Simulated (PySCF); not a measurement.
B3LYP has the VWN-RPA correlation part, as in Gaussian. 

```xyz
10

C     -1.2709    -0.1374    -0.1638
C      0.1117    -0.2564     0.4436
C      1.1514     0.8166     0.2732
C      1.3552    -0.2629    -0.4020
H     -1.2403     0.4456    -1.0866
H     -1.6851    -1.1220    -0.3985
H     -1.9637     0.3542     0.5249
H      0.1262    -0.8333     1.3703
H      1.4597     1.8118     0.5414
H      1.9558    -0.8162    -1.1024
```

Charge 0, multiplicity 1.

**Question.** Give the Mulliken and meta-Löwdin atomic charges from B3LYP-D3(BJ)/def2-TZVP (PySCF 2.14.0).

**Answer.** 
```tsv
atom	Mulliken (e)	meta-Löwdin (e)
C1	-0.31	-0.34
C2	-0.09	-0.07
C3	-0.13	-0.14
C4	-0.13	-0.14
H5	0.10	0.11
H6	0.10	0.11
H7	0.10	0.11
H8	0.08	0.08
H9	0.14	0.14
H10	0.14	0.14
```
